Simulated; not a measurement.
# doublet [SO3]− at 6 levels

We compute a comparison of 6 runs (UHF/STO-3G, UBHLYP/STO-3G, UPBE0/STO-3G, UBCCD(T)/STO-3G, UCCSDT(Q)/STO-3G, UCCSDT/STO-3G) of doublet [SO3]−. 

The results are computed with an electronic-structure code.

32 further runs of the same task are left out: 12 that didn't finish, 20 set aside as unsound or not needed.

## Step 1: The structure to begin with

[SO3]−: 4 atoms, total charge -1, spin state doublet. As SMILES of the parent species, `O=S(=O)=O`. The coordinates come from a PBE0-D4/def2-TZVP relaxation. That shape belongs to the parent species and isn't relaxed for this state.

Bond lengths: O1–S2 1.419 Å, S2–O3 1.419 Å, S2–O4 1.419 Å. Angles: O1–S2–O3 120.0°, O1–S2–O4 120.0°, O3–S2–O4 120.0°.

## Step 2: The energy at UHF/STO-3G (run 1)

The input, input.yaml:

```yaml
crystal:
  periodic: [false, false, false]
  atoms:
    - {symbol: O, position_ang: [-1.121570, -0.684610, 0.536720]}
    - {symbol: S, position_ang: [0.000010, -0.000030, -0.000040]}
    - {symbol: O, position_ang: [1.308940, -0.327680, 0.440460]}
    - {symbol: O, position_ang: [-0.187380, 1.012320, -0.977150]}
basis:
  gaussian:
    orbitals: STO-3G
total_charge: -1
magnetization:
  spin_polarized: true
  initial_magnetization: 1
hamiltonian:
  xc: hf
accuracy: high
```

On the command line:

```console
$ dft run input.yaml --threads 1 --pin off --max-ram 3480MiB --events-out events.jsonl --progress --plain --runs-dir runs
```

The log of the run:

```text
Warning: RAYON_NUM_THREADS=1 ignored (pool sized by the plan → 1); use --threads N
Functional definition: HF
  name "HF"
  exchange = exact_x
  correlation = 0
465 factors; integrals over basis functions are off by at most 2.8e-8 eV
mean field evaluation 1: about -16704.5806 eV, gradient 2.7e1 eV
mean field evaluation 2: about -16704.7302 eV, gradient 2.7e1 eV
mean field evaluation 4: about -16710.0080 eV, gradient 1.2e0 eV
mean field evaluation 8: about -16710.0283 eV, gradient 2.2e-8 eV
mean field -16710.02834122 eV, -614.0822150759 hartree, gradient 2.2e-8 eV, S^2 0.752864; 0 other end points of the search recorded, 0 dependent functions left out
reference -16710.02834122 eV, -614.0822150759 hartree; 21, 20 occupied and 3, 4 virtual orbitals, 465 factors
Total energy: -16710.02834122 eV, -614.0822150759 hartree
```

Run time: 0.22 s. Hardware: 1 thread of Arm Neoverse V1, shared host.

## Step 3: A single-point energy at UBHLYP/STO-3G (run 2)

The input, run.yaml:

```yaml
crystal:
  periodic: [false, false, false]
  atoms:
    - symbol: O
      position_ang: [-1.121570, -0.684610, 0.536720]
    - symbol: S
      position_ang: [0.000010, -0.000030, -0.000040]
    - symbol: O
      position_ang: [1.308940, -0.327680, 0.440460]
    - symbol: O
      position_ang: [-0.187380, 1.012320, -0.977150]
basis:
  gaussian:
    orbitals: STO-3G
total_charge: -1
accuracy: high
magnetization:
  spin_polarized: true
  initial_magnetization: 1
hamiltonian:
  xc: {name: BHLYP}
```

On the command line:

```console
$ dft run run.yaml --threads 1 --pin off --max-ram 3480MiB --events-out events.jsonl --progress --plain --runs-dir runs
```

The log of the run:

```text
Warning: RAYON_NUM_THREADS=1 ignored (pool sized by the plan → 1); use --threads N
Functional definition: BHLYP
  name "BHLYP"
  parameter a = 0.5
  exchange = (1 - a)*b88_x + a*exact_x
  correlation = lyp_c
465 factors; integrals over basis functions are off by at most 2.8e-8 eV
mean field evaluation 1: about -16745.7154 eV, gradient 3.0e1 eV
mean field evaluation 2: about -16751.0148 eV, gradient 1.3e1 eV
mean field evaluation 4: about -16752.1045 eV, gradient 4.5e-2 eV
mean field evaluation 8: about -16752.2148 eV, gradient 2.5e-3 eV
mean field evaluation 16: about -16752.2148 eV, gradient 5.1e-7 eV
mean field -16752.21475520 eV, -615.6325371946 hartree, gradient 8.6e-8 eV, S^2 0.750794; 0 other end points of the search recorded, 0 dependent functions left out
reference -16752.21476804 eV, -615.6325376664 hartree; 21, 20 occupied and 3, 4 virtual orbitals, 465 factors
Total energy: -16752.21476804 eV, -615.6325376664 hartree
```

Run time: 2 s. Hardware: 1 thread of Arm Neoverse V1, shared host; peak memory 0.14 GiB.

Runs 3 to 5 aren't shown in full; the table further down has their settings and results.

## Step 4: A single-point energy at UCCSDT/STO-3G (run 6)

run.yaml: that of step 3 with these lines changed.

```diff
@@ -12,10 +12,7 @@
 basis:
-  gaussian:
-    orbitals: STO-3G
+  gaussian: {orbitals: STO-3G}
 total_charge: -1
+magnetization: {spin_polarized: true, initial_magnetization: 1}
+correlation: {method: ccsdt, frozen_orbitals: {O: 1, S: 5}}
 accuracy: high
-magnetization:
-  spin_polarized: true
-  initial_magnetization: 1
-hamiltonian:
-  xc: {name: BHLYP}
+scf: {omitted_lower_state_checks: [cluster_reference, increment]}
```

On the command line:

```console
$ dft run run.yaml --threads 1 --pin off --max-ram 3480MiB --events-out events.jsonl --progress --plain --runs-dir runs
```

The log of the run, cut to the lines that bear on the results:

```text
Warning: RAYON_NUM_THREADS=1 ignored (pool sized by the plan → 1); use --threads N
[... 2 set-up lines as earlier in the session ...]
[...]
465 factors; integrals over basis functions are off by at most 2.8e-8 eV
[...]
mean field -16710.02834122 eV, -614.0822150759 hartree, gradient 2.2e-8 eV, S^2 0.752864; 0 other end points of the search recorded, 0 dependent functions left out
8 core orbitals not correlated: weight in the atoms' cores, before any rotation towards them, 1.000 or more for the frozen orbitals, at most 0.000 for the correlated occupied ones
reference -16710.02834122 eV, -614.0822150759 hartree; 13, 12 occupied and 3, 4 virtual orbitals, 465 factors
second order -3.16513997 eV of doubles, -0.00000000 eV of singles
cycle   1  -3.47280356 eV  change   -3.1e-1 eV  update   9.7e-2
[...]
cycle  26  -4.04394933 eV  change  -6.6e-10 eV  update   2.9e-9
Total energy: -16714.07229055 eV, -614.2308274727 hartree
Checks for a lower state left out: cluster_reference, increment
```

Wall time 2 s (1 thread of Arm Neoverse V1, shared host); peak memory 0.099 GiB.

## Step 5: Overview of the runs

```
run             level  frozen core orbitals  energy (Eh)   ⟨S²⟩  wall time
  1        UHF/STO-3G                     –  -614.082215  0.753     0.22 s
  2     UBHLYP/STO-3G                     –  -615.632538  0.751        2 s
  3      UPBE0/STO-3G                     –  -615.394049  0.750      2.1 s
  4   UBCCD(T)/STO-3G                     8  -614.229209  0.753     0.64 s
  5  UCCSDT(Q)/STO-3G                     8  -614.231071  0.753      3.3 s
  6     UCCSDT/STO-3G                     8  -614.230827  0.753        2 s
```

## Step 6: What came out

| quantity | value |
| --- | --- |
| run 6: total energy | -614.23083 Eh |
| run 6: correlation energy (8 core orbitals frozen) | -148.6 mEh |
| run 6: ⟨S²⟩ of the reference determinant | 0.753 |
| run 6: T1 diagnostic | 0.016 |

Below the UHF energy at the same shape and in the same basis (STO-3G): UBCCD(T) -147.0 mEh; UCCSDT(Q) -148.9 mEh; UCCSDT -148.6 mEh. Totals of different functionals can't be ranked against each other. In runs 1, 2, 3, 4, 5, 6 the basis is minimal, so the values are rough. All runs together took 10 s, the longest 3.3 s.
